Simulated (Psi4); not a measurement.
HLi, charge +1, doublet, at the geometry of the source list (a state made from the parent by changing its charge; the spin is typed, not shown lowest).

Input for Psi4:
```
memory 2 GB

molecule mol {
1 2
  Li    0.000000    0.000000    0.820000
  H     0.000000    0.000000   -0.820000
}

set basis cc-pvdz
set reference uhf

energy('scf')
print_variables()
```

Task: Give the number of basis functions at the level HF/cc-pVDZ run with Psi4.

Result: 19

Task: What is the computed total energy (HF/cc-pVDZ)?

Result: -7.728366 Ha

Task: Give the nuclear repulsion energy at the level HF/cc-pVDZ.

Result: 0.9680 Eh

These values belong to the state on which the SCF converged, which isn't shown to be the lowest.
